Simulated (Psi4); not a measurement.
**C2H2Cl2 (trans-1,2-dichloroethylene): B3LYP/6-311+G(d,p) (sweep point 8)**

What is the vertical ionisation energy of C2H2Cl2 (trans-1,2-dichloroethylene) at B3LYP/6-311+G** (sweep point 8)? 

Program for the calculation: Psi4 1.11.

4 further runs of the same task are left out: 4 set aside as unsound or not needed.

## Step 1: The system as given

The species is C2H2Cl2 (6 atoms), meant as a singlet with charge 0. SMILES: `Cl/C=C/Cl`. The coordinates come from a PBE0-D4/def2-TZVP relaxation.

Bond lengths: Cl1–C2 1.714 Å, C2–C3 1.322 Å, C3–Cl4 1.714 Å, C2–H5 1.082 Å, C3–H6 1.082 Å. Angles: Cl1–C2–C3 121.7°, C2–C3–Cl4 121.7°, Cl1–C2–H5 114.9°, C3–C2–H5 123.4°, C2–C3–H6 123.4°, Cl4–C3–H6 114.9°.

## Step 2: The energy at B3LYP/6-311+G(d,p) (sweep point 8)

Input file input.inp:

```
memory 1600 MB

molecule mol {
  Cl     3.26213972    -0.50595527     2.32457100
  C      1.15940367    -0.44436910    -0.13796890
  C     -1.15942257     0.44435020     0.13793111
  Cl    -3.26219641     0.50595527    -2.32451431
  H      1.87855784    -1.18102214    -1.90376679
  H     -1.87848225     1.18100324     1.90376679
  units bohr
  symmetry c1
}

set globals {
  basis 6-311+G**
  puream true
  scf_type pk
  dft_radial_points 250
  dft_spherical_points 1202
}

energy_value, wavefunction = energy('b3lyp', return_wfn=True)
print_variables()
```

On the command line:

```console
$ psi4 -i input.inp -o input.out -n 1
```

input.out:

```text
[...]
  Running in c1 symmetry.
[...]
  Nuclear repulsion =  176.654995028988395
[...]
  Multiplicity = 1
[...]
  Nalpha       = 24
  Nbeta        = 24
[...]
    Number of basis functions: 116
[...]
   @RKS iter   1:  -997.56731078297275    1.06158e-01   6.58758e-03 ADIIS/DIIS
[...]
   @RKS iter   8:  -997.85851141886758   -1.00807e-08   1.89658e-07 DIIS
[...]
    Orbital Energies [Eh]
    ---------------------
    Doubly Occupied:
       1A   -101.573475     2A   -101.573474     3A    -10.250346
       4A    -10.249436     5A     -9.488236     6A     -9.488221
       7A     -7.252860     8A     -7.252858     9A     -7.243055
      10A     -7.243053    11A     -7.242618    12A     -7.242617
      13A     -0.916716    14A     -0.880775    15A     -0.744884
      16A     -0.605094    17A     -0.503988    18A     -0.494427
      19A     -0.421459    20A     -0.407891    21A     -0.361627
      22A     -0.336267    23A     -0.331908    24A     -0.264590
[...]
  @RKS Final Energy:  -997.85851141886758
   => Energetics <=
    Nuclear Repulsion Energy =            176.6549950289883952
    One-Electron Energy =               -1725.2192810967717378
    Two-Electron Energy =                 605.5762946409399774
    DFT Exchange-Correlation Energy =     -54.8705199920241995
    Empirical Dispersion Energy =           0.0000000000000000
    VV10 Nonlocal Energy =                  0.0000000000000000
    Total Energy =                       -997.8585114188675789
[...]
 Multipole Moments:
 ------------------------------------------------------------------------------------
     Multipole            Electronic (a.u.)      Nuclear  (a.u.)        Total (a.u.)
 ------------------------------------------------------------------------------------
 L = 1.  Multiply by 2.5417464519 to convert [e a0] to [Debye]
 Dipole X            :         -0.0001140            0.0000655           -0.0000485
 Dipole Y            :          0.0000226           -0.0000093            0.0000133
 Dipole Z            :         -0.0000025           -0.0000278           -0.0000303
 Magnitude           :                                                    0.0000587
[...]
```

It took 37 s on 1 thread of Intel Xeon 6975P-C (Granite Rapids), shared host; peak memory 0.84 GiB.

## Step 3: The doublet cation

Input file c2h2cl2.dat:

```
memory 1600 MB

molecule m {
  1 2
  Cl     3.26213972    -0.50595527     2.32457100
  C      1.15940367    -0.44436910    -0.13796890
  C     -1.15942257     0.44435020     0.13793111
  Cl    -3.26219641     0.50595527    -2.32451431
  H      1.87855784    -1.18102214    -1.90376679
  H     -1.87848225     1.18100324     1.90376679
  units au
  symmetry c1
}

set basis 6-311+G**
set reference uks
set puream true
set scf_type pk
set dft_radial_points 250
set dft_spherical_points 1202
set maxiter 100

e_tot, wfn = energy("b3lyp", return_wfn=True)
```

On the command line:

```console
$ psi4 -n 1 c2h2cl2.dat c2h2cl2.out
```

c2h2cl2.out:

```text
[...]
  Running in c1 symmetry.
[...]
  Nuclear repulsion =  176.654995028988395
[...]
  Multiplicity = 2
[...]
  Nalpha       = 24
  Nbeta        = 23
[...]
    Number of basis functions: 116
[...]
   @UKS iter   1:  -997.25322124389709    4.20247e-01   6.09219e-03 ADIIS/DIIS
[...]
   @UKS iter   8:  -997.50674655265800   -5.90132e-07   8.93525e-07 DIIS
[...]
   @S^2 Observed:                7.524881655E-01
[...]
    Orbital Energies [Eh]
    ---------------------
    Alpha Occupied:
       1A   -101.831169     2A   -101.831137     3A    -10.522411
       4A    -10.521479     5A     -9.742748     6A     -9.742718
       7A     -7.506544     8A     -7.506517     9A     -7.502747
      10A     -7.502719    11A     -7.494843    12A     -7.494816
      13A     -1.171832    14A     -1.127141    15A     -1.007560
      16A     -0.847631    17A     -0.748658    18A     -0.741581
      19A     -0.666060    20A     -0.659648    21A     -0.608693
      22A     -0.567562    23A     -0.563982    24A     -0.524905
    Alpha Virtual:
      25A     -0.286483    26A     -0.235407    27A     -0.184170
[...]
  @UKS Final Energy:  -997.50674655265800
   => Energetics <=
    Nuclear Repulsion Energy =            176.6549950289883952
    One-Electron Energy =               -1713.2837827199655294
    Two-Electron Energy =                 593.7148937236439679
    DFT Exchange-Correlation Energy =     -54.5928525853248132
    Empirical Dispersion Energy =           0.0000000000000000
    VV10 Nonlocal Energy =                  0.0000000000000000
    Total Energy =                       -997.5067465526580008
[...]
 Multipole Moments:
 ------------------------------------------------------------------------------------
     Multipole            Electronic (a.u.)      Nuclear  (a.u.)        Total (a.u.)
 ------------------------------------------------------------------------------------
 L = 1.  Multiply by 2.5417464519 to convert [e a0] to [Debye]
 Dipole X            :          0.0000838            0.0000655            0.0001493
 Dipole Y            :          0.0000004           -0.0000093           -0.0000089
 Dipole Z            :          0.0001626           -0.0000278            0.0001348
 Magnitude           :                                                    0.0002013
[...]
```

It took 59 s on 1 thread of Intel Xeon 6975P-C (Granite Rapids), shared host; peak memory 0.84 GiB.

## Step 4: Summary of results

Level: B3LYP/6-311+G** (sweep point 8).

```
                                          quantity          value
                     singlet C2H2Cl2: total energy  -997.85851 Eh
                    singlet C2H2Cl2: dipole moment         0.00 D
                      singlet C2H2Cl2: HOMO energy       -7.20 eV
                      singlet C2H2Cl2: LUMO energy       -0.93 eV
                    singlet C2H2Cl2: HOMO–LUMO gap        6.27 eV
                      doublet cation: total energy  -997.50675 Eh
doublet cation: HOMO energy (highest over α and β)      -14.28 eV
 doublet cation: LUMO energy (lowest over α and β)      -11.97 eV
                              doublet cation: ⟨S²⟩          0.752
vertical ionisation energy (to the doublet cation)       9.572 eV
```

**Reading.** Removing an electron at fixed nuclei costs 9.57 eV (924 kJ/mol). The negative HOMO energy of the first species, 7.20 eV, lies 2.37 eV below that difference.
